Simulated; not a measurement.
# C4H9F: ranking of conformers

The task is a ranking of conformers, for C4H9F. SMILES: CCCCF.

Computed with an electronic-structure code, driven from Python. Level of theory: PBE0/def2-SVP.

## 1. The system

The script builds its own geometries from the SMILES CCCCF.

The script holds or builds the structure itself.

## 2. The script

Contents of conformers.py:

```python
import logging
import sys

import dft as az
from rdkit import Chem
from rdkit.Chem import AllChem

logging.basicConfig(stream=sys.stdout, format="[%(levelname)s] %(message)s")
log = logging.getLogger("c4h9f")
log.setLevel(logging.INFO)

rd = Chem.AddHs(Chem.MolFromSmiles("CCCCF"))
ids = list(AllChem.EmbedMultipleConfs(rd, numConfs=20, randomSeed=769, pruneRmsThresh=0.4))
field = [energy for _, energy in AllChem.MMFFOptimizeMoleculeConfs(rd)]
distinct = {round(e, 2): i for i, e in zip(ids, field)}
chosen = sorted(distinct.items())[:3]
found = []
for force_field, index in chosen:
    system = az.Crystal.molecule()
    for atom, xyz in zip(rd.GetAtoms(), rd.GetConformer(index).GetPositions()):
        system = system.atom(atom.GetSymbol(), xyz.round(5).tolist())
    model = (
        system.calculation()
        .basis(gaussian="def2-SVP")
        .functional("pbe0")
        .accuracy("high")
    )
    found.append(model.run(threads=1).report["free_energy_ev"])
log.info("conformer   MMFF (kcal/mol)   this level (kJ/mol)")
for (force_field, index), e in zip(chosen, found):
    log.info(f"{index:9d} {force_field - chosen[0][0]:17.2f} {96.485332 * (e - min(found)):17.3f}")
```

## 3. The input behind the calls

The engine receives this input (first run):

```yaml
crystal:
  periodic: [false, false, false]
  atoms:
    - { symbol: C, position_ang: [1.89658, 0.36909, -0.14824] }
    - { symbol: C, position_ang: [0.59489, -0.16628, 0.42684] }
    - { symbol: C, position_ang: [-0.59033, 0.1442, -0.48704] }
    - { symbol: C, position_ang: [-1.89137, -0.39288, 0.0842] }
    - { symbol: F, position_ang: [-2.15226, 0.22885, 1.26455] }
    - { symbol: H, position_ang: [2.73085, 0.13549, 0.5206] }
    - { symbol: H, position_ang: [2.10797, -0.07915, -1.12433] }
    - { symbol: H, position_ang: [1.85359, 1.45602, -0.27095] }
    - { symbol: H, position_ang: [0.4306, 0.27627, 1.41617] }
    - { symbol: H, position_ang: [0.68272, -1.24996, 0.56709] }
    - { symbol: H, position_ang: [-0.67519, 1.23015, -0.61026] }
    - { symbol: H, position_ang: [-0.42158, -0.29231, -1.47796] }
    - { symbol: H, position_ang: [-1.84036, -1.46986, 0.26892] }
    - { symbol: H, position_ang: [-2.72613, -0.18964, -0.59256] }
accuracy: high
basis:
  gaussian:
    orbitals: def2-SVP
hamiltonian:
  xc: pbe0
```

## 4. Running it

Started as:

```bash
$ python conformers.py
```

Standard output:

```text
[INFO] conformer   MMFF (kcal/mol)   this level (kJ/mol)
[INFO]         3              0.00             0.000
[INFO]         5              0.04             2.047
[INFO]         2              0.78             4.987
```

It took 73 s on 1 thread of Arm Neoverse N1, shared host; peak memory 0.6 GiB.

## 5. What changed from run to run

The engine's inputs for the other runs:

Run 2, against run 1:

```diff
@@ -4,14 +4,14 @@
-    - { symbol: C, position_ang: [1.89658, 0.36909, -0.14824] }
-    - { symbol: C, position_ang: [0.59489, -0.16628, 0.42684] }
-    - { symbol: C, position_ang: [-0.59033, 0.1442, -0.48704] }
-    - { symbol: C, position_ang: [-1.89137, -0.39288, 0.0842] }
-    - { symbol: F, position_ang: [-2.15226, 0.22885, 1.26455] }
-    - { symbol: H, position_ang: [2.73085, 0.13549, 0.5206] }
-    - { symbol: H, position_ang: [2.10797, -0.07915, -1.12433] }
-    - { symbol: H, position_ang: [1.85359, 1.45602, -0.27095] }
-    - { symbol: H, position_ang: [0.4306, 0.27627, 1.41617] }
-    - { symbol: H, position_ang: [0.68272, -1.24996, 0.56709] }
-    - { symbol: H, position_ang: [-0.67519, 1.23015, -0.61026] }
-    - { symbol: H, position_ang: [-0.42158, -0.29231, -1.47796] }
-    - { symbol: H, position_ang: [-1.84036, -1.46986, 0.26892] }
-    - { symbol: H, position_ang: [-2.72613, -0.18964, -0.59256] }
+    - { symbol: C, position_ang: [-1.92213, -0.00402, 0.31649] }
+    - { symbol: C, position_ang: [-0.46949, 0.41492, 0.47649] }
+    - { symbol: C, position_ang: [0.44754, -0.38472, -0.44385] }
+    - { symbol: C, position_ang: [1.8996, 0.02978, -0.28801] }
+    - { symbol: F, position_ang: [2.65764, -0.71913, -1.13314] }
+    - { symbol: H, position_ang: [-2.05431, -1.06281, 0.5611] }
+    - { symbol: H, position_ang: [-2.56129, 0.58137, 0.98486] }
+    - { symbol: H, position_ang: [-2.26618, 0.15732, -0.71014] }
+    - { symbol: H, position_ang: [-0.1667, 0.27156, 1.52028] }
+    - { symbol: H, position_ang: [-0.37737, 1.48484, 0.25619] }
+    - { symbol: H, position_ang: [0.14747, -0.25181, -1.49012] }
+    - { symbol: H, position_ang: [0.35677, -1.45721, -0.23424] }
+    - { symbol: H, position_ang: [2.04789, 1.08238, -0.54604] }
+    - { symbol: H, position_ang: [2.26057, -0.14247, 0.73011] }
```

Run 3, against run 1:

```diff
@@ -4,14 +4,14 @@
-    - { symbol: C, position_ang: [1.89658, 0.36909, -0.14824] }
-    - { symbol: C, position_ang: [0.59489, -0.16628, 0.42684] }
-    - { symbol: C, position_ang: [-0.59033, 0.1442, -0.48704] }
-    - { symbol: C, position_ang: [-1.89137, -0.39288, 0.0842] }
-    - { symbol: F, position_ang: [-2.15226, 0.22885, 1.26455] }
-    - { symbol: H, position_ang: [2.73085, 0.13549, 0.5206] }
-    - { symbol: H, position_ang: [2.10797, -0.07915, -1.12433] }
-    - { symbol: H, position_ang: [1.85359, 1.45602, -0.27095] }
-    - { symbol: H, position_ang: [0.4306, 0.27627, 1.41617] }
-    - { symbol: H, position_ang: [0.68272, -1.24996, 0.56709] }
-    - { symbol: H, position_ang: [-0.67519, 1.23015, -0.61026] }
-    - { symbol: H, position_ang: [-0.42158, -0.29231, -1.47796] }
-    - { symbol: H, position_ang: [-1.84036, -1.46986, 0.26892] }
-    - { symbol: H, position_ang: [-2.72613, -0.18964, -0.59256] }
+    - { symbol: C, position_ang: [-1.56091, 0.44068, 0.36824] }
+    - { symbol: C, position_ang: [-0.6888, -0.76222, 0.04351] }
+    - { symbol: C, position_ang: [0.60705, -0.39592, -0.67687] }
+    - { symbol: C, position_ang: [1.55811, 0.43676, 0.16491] }
+    - { symbol: F, position_ang: [2.70381, 0.62994, -0.54375] }
+    - { symbol: H, position_ang: [-1.78343, 1.01968, -0.53361] }
+    - { symbol: H, position_ang: [-1.07825, 1.10164, 1.0941] }
+    - { symbol: H, position_ang: [-2.51048, 0.11008, 0.8013] }
+    - { symbol: H, position_ang: [-1.26103, -1.44588, -0.59484] }
+    - { symbol: H, position_ang: [-0.46095, -1.307, 0.96707] }
+    - { symbol: H, position_ang: [1.12243, -1.31632, -0.97712] }
+    - { symbol: H, position_ang: [0.38538, 0.13903, -1.60808] }
+    - { symbol: H, position_ang: [1.82154, -0.07198, 1.09661] }
+    - { symbol: H, position_ang: [1.14552, 1.42154, 0.39852] }
```

## 6. The engine's runs

One row for each of the 3 runs:

```tsv
run	energy from run 1 (eV)	SCF cycles	CPU time (s)
1	0.0000	24	24
2	0.0212	22	23
3	0.0517	24	25
```

## 7. Summary of results

| quantity | value |
| --- | --- |
| runs compared | 3 |
| lowest | run 1 |
| next above it by | 0.021 eV |

**Reading.** The structures are force-field minima, not relaxed at this level. Of those tried, run 1 is lowest; run 2 lies 0.021 eV above it. The conformers keep their force-field geometries.
